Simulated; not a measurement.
# Volume per atom (Å³)

A. C (graphite, P6₃/mmc)
B. C (diamond, Fd-3m)

Plane-wave PAW calculations with the program, its PAW set soft_1. Each column's cells are at rest at that level. No structure search was made; lower ones may exist.

```
system  PBE+D3(BJ)  r2SCAN+D4 (own geometry)
------  ----------  ------------------------
A             8.85                         …
B             5.63                      5.61
```

Fill in the missing entries.


- A, r2SCAN+D4 (own geometry): 8.79
